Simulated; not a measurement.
Program: an electronic-structure code.

Input file:

```yaml
crystal:
  periodic: [false, false, false]
  atoms:
    - { symbol: F, position_ang: [1.50786, -2.925149, 1.50856] }
    - { symbol: C, position_ang: [0.905364, -2.012949, 0.816439] }
    - { symbol: C, position_ang: [0.329724, -1.169707, 0.149945] }
    - { symbol: C, position_ang: [-0.343087, -0.113588, -0.608671] }
    - { symbol: C, position_ang: [-0.186676, 1.245409, 0.085592] }
    - { symbol: Cl, position_ang: [-1.020167, 2.550015, -0.856625] }
    - { symbol: H, position_ang: [-1.423403, -0.346852, -0.718355] }
    - { symbol: H, position_ang: [0.075327, -0.050994, -1.635574] }
    - { symbol: H, position_ang: [-0.639545, 1.236681, 1.094815] }
    - { symbol: H, position_ang: [0.877603, 1.535933, 0.166772] }
basis:
  gaussian: { orbitals: cc-pVDZ }
hamiltonian:
  xc: pbe
neb:
  order_check: false
  images: 5
  f_tol: 0.05
  max_iterations: 8
  optimiser: lbfgs
  climbing: true
  final_atoms:
    - { symbol: F, position_ang: [1.43932531, -0.58884257, 1.87100426] }
    - { symbol: C, position_ang: [0.69041804, -0.38989262, 0.78351536] }
    - { symbol: C, position_ang: [0.53705003, -1.03403781, -0.39358606] }
    - { symbol: C, position_ang: [-0.48787937, -0.01102833, -0.87977262] }
    - { symbol: C, position_ang: [-0.34742225, 0.66318233, 0.53231551] }
    - { symbol: Cl, position_ang: [0.21094632, 2.38967526, 0.5549594] }
    - { symbol: H, position_ang: [-1.50361585, -0.39726432, -1.10546491] }
    - { symbol: H, position_ang: [-0.14645568, 0.65094978, -1.69935336] }
    - { symbol: H, position_ang: [-1.25228332, 0.6216177, 1.16827529] }
    - { symbol: H, position_ang: [0.94291677, -1.95556041, -0.82899486] }
  initial_path:
    images:
      - { positions_ang: [[1.50786, -2.925149, 1.50856], [0.905364, -2.012949, 0.816439], [0.329724, -1.169707, 0.149945], [-0.343087, -0.113588, -0.608671], [-0.186676, 1.245409, 0.085592], [-1.020167, 2.550015, -0.856625], [-1.423403, -0.346852, -0.718355], [0.075327, -0.050994, -1.635574], [-0.639545, 1.236681, 1.094815], [0.877603, 1.535933, 0.166772]] }
      - { positions_ang: [[1.56708383, -2.8867377, 1.50377381], [0.92707494, -1.95495076, 0.80296792], [0.33598155, -1.11403208, 0.14464984], [-0.31875302, -0.06867495, -0.61914744], [-0.16049768, 1.2959559, 0.03082865], [-1.01117391, 2.58035785, -0.90810845], [-1.41163049, -0.30435153, -0.68505185], [0.05749543, -0.03762583, -1.65251215], [-0.57483764, 1.32278452, 1.06858672], [0.67225697, 1.1160736, 0.31691096]] }
      - { positions_ang: [[1.62630767, -2.84832641, 1.49898761], [0.94878588, -1.89695252, 0.78949683], [0.34223911, -1.05835716, 0.13935468], [-0.29441903, -0.0237619, -0.62962388], [-0.13431937, 1.34650279, -0.0239347], [-1.00218081, 2.6107007, -0.9595919], [-1.39985798, -0.26185107, -0.65174871], [0.03966387, -0.02425767, -1.6694503], [-0.51013027, 1.40888805, 1.04235844], [0.46691093, 0.6962142, 0.46704993]] }
      - { positions_ang: [[1.6855315, -2.80991511, 1.49420142], [0.97049683, -1.83895429, 0.77602575], [0.34849666, -1.00268225, 0.13405952], [-0.27008505, 0.02115115, -0.64010033], [-0.10814105, 1.39704969, -0.07869804], [-0.99318772, 2.64104355, -1.01107536], [-1.38808546, -0.2193506, -0.61844556], [0.0218323, -0.0108895, -1.68638845], [-0.44542291, 1.49499157, 1.01613016], [0.2615649, 0.2763548, 0.61718889]] }
      - { positions_ang: [[1.60346277, -2.0695576, 1.61980237], [0.87713723, -1.35593373, 0.77852229], [0.41134779, -1.0131341, -0.04182234], [-0.34268316, 0.01042465, -0.71999109], [-0.18790145, 1.15242723, 0.12497314], [-0.5918097, 2.55725412, -0.48906377], [-1.42659559, -0.27865518, -0.78078534], [-0.0342637, 0.20972359, -1.69071009], [-0.71437638, 1.20386695, 1.0668452], [0.48868219, -0.46761694, 0.13512764]] }
      - { positions_ang: [[1.52139404, -1.32920008, 1.74540332], [0.78377763, -0.87291318, 0.78101882], [0.47419891, -1.02358596, -0.2177042], [-0.41528126, -0.00030184, -0.79988186], [-0.26766185, 0.90780478, 0.32864432], [-0.19043169, 2.47346469, 0.03294781], [-1.46510572, -0.33795975, -0.94312513], [-0.09035969, 0.43033669, -1.69503173], [-0.98332985, 0.91274232, 1.11756024], [0.71579948, -1.21158868, -0.34693361]] }
      - { positions_ang: [[1.43932531, -0.58884257, 1.87100426], [0.69041804, -0.38989262, 0.78351536], [0.53705003, -1.03403781, -0.39358606], [-0.48787937, -0.01102833, -0.87977262], [-0.34742225, 0.66318233, 0.53231551], [0.21094632, 2.38967526, 0.5549594], [-1.50361585, -0.39726432, -1.10546491], [-0.14645568, 0.65094978, -1.69935336], [-1.25228332, 0.6216177, 1.16827529], [0.94291677, -1.95556041, -0.82899486]] }
  n_images: 5
```

Launched with:

```bash
$ dft run input.yaml --threads 2 --pin off --max-ram 3072MiB --backend cpu --events-out ev --progress --plain --runs-dir out
```

Problem. What does the program answer?

Solution. The input was rejected before any iteration.

```
Error: YAML parse error: error: line 45 column 3: unknown field `n_images`, expected one of images, spring, climbing, order_check, relax_end_points, f_tol, exx_force_gate, max_iterations, max_displacement, density_extrapolation, optimiser, initial_path, freeze_fraction, magnetization_jump, magnetization_bend, levels_near_fermi, parallel_images, constraints, final_atoms
  --> <input>:45:3
   |
43 |       - { positions_ang: [[1.52139404, -1.32920008, 1.74540332], [0…
44 |       - { positions_ang: [[1.43932531, -0.58884257, 1.87100426], [0…
45 |   n_images: 5
   |   ^ unknown field `n_images`, expected one of images, spring, climbing, order_check, relax_end_points, f_tol, exx_force_gate, max_iterations, max_displacement, density_extrapolation, optimiser, initial_path, freeze_fraction, magnetization_jump, magnetization_bend, levels_near_fermi, parallel_images, constraints, final_atoms
```

The PBE/cc-pVDZ path search behind this (10 atoms in its input) lasted 0.04 s of wall time on 2 threads of AMD EPYC 7R13 (Zen 3). The host was shared, and the program was a development build.
